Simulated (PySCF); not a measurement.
Energy landscape of H₂Si, triplet (an excited state: the ground state is a singlet): symmetric bend, bond length relaxed. Scanned: H-Si-H angle. Other coordinates (Si-H bond length) were minimised at PBE0/def2-TZVP.

The free coordinates were minimised at PBE0/def2-TZVP in PySCF; the energy column is CCSD(T) on UHF/cc-pVTZ, 5 core orbitals frozen in PySCF, in mEh.

| a / ° | Si-H bond length / Å | E |
|---|---|---|
| 180 | 1.460 | 38.3 |
| 172 | 1.464 | 35.3 |
| 164 | 1.471 | 28.4 |
| 156 | 1.477 | 20.5 |
| 148 | 1.480 | 13.2 |
| 140 | 1.482 | 7.2 |
| 132 | 1.484 | 2.9 |
| 124 | 1.485 | 0.4 |
| 116 | 1.487 | 0.0 |
| 108 | 1.489 | 1.8 |
| 100 | 1.493 | 6.2 |
| 92 | 1.497 | 13.2 |
| 84 | 1.504 | 23.2 |
| 76 | 1.511 | 36.5 |
| 68 | 1.519 | 53.2 |

The scan ran from 180.0 to 60.0; the 60° point is left out because the relaxed Si-H bond length jumps there, to 1.624 Å.
